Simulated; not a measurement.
# How the smallest direct gap on the k points sampled of rock-salt YN moves with the method

No measured value is used here.

```csv
level (code),value (eV),cell (Å³/atom)
LDA+SOC,___,14.50
BLYP,0.69,14.50
PBE-D3(BJ),0.55,14.43
PBEsol-D3(BJ),0.39,14.00
r²SCAN-D4,0.96,14.56
r²SCAN+rVV10,___,14.57
dielectric-dependent PBE hybrid,1.02,14.50
HSE06+SOC,1.47,14.50
LC-ωPBE,6.34,14.50
r²SCAN0,___,14.50
r²SCANh,___,14.62
Hartree–Fock,8.38,14.50
```

### Question
Complete the blanks.

### Answer

- LDA+SOC, value (eV): 0.42
- r²SCAN+rVV10, value (eV): 0.94
- r²SCAN0, value (eV): 2.48
- r²SCANh, value (eV): 1.56

At these levels the smallest gap is indirect and lower: LDA+SOC 0.07, BLYP 0.33, PBE-D3(BJ) 0.17, PBEsol-D3(BJ) 0.03, r²SCAN-D4 0.57, r²SCAN+rVV10 0.54, dielectric-dependent PBE hybrid 0.61, HSE06+SOC 1.05, LC-ωPBE 5.72, r²SCAN0 2.02, r²SCANh 1.14, Hartree–Fock 7.73 eV. Computed values are for a static lattice. Levels without +SOC have no spin–orbit coupling; where heavier elements are present it shifts gaps, mostly down, and can invert bands.  Values are at the measured cell; PBE-D3(BJ) at the level's own equilibrium cell; PBEsol-D3(BJ) at the level's own equilibrium cell; r²SCAN-D4 at the level's own relaxed cell; r²SCAN+rVV10 at the level's own equilibrium cell; LC-ωPBE at the level's own relaxed cell; r²SCANh at the level's own equilibrium cell. Cutoffs and k meshes differ between the levels. The program's density-functional and Hartree–Fock values are scalar-relativistic unless marked +SOC, with PAW data made under PBE.
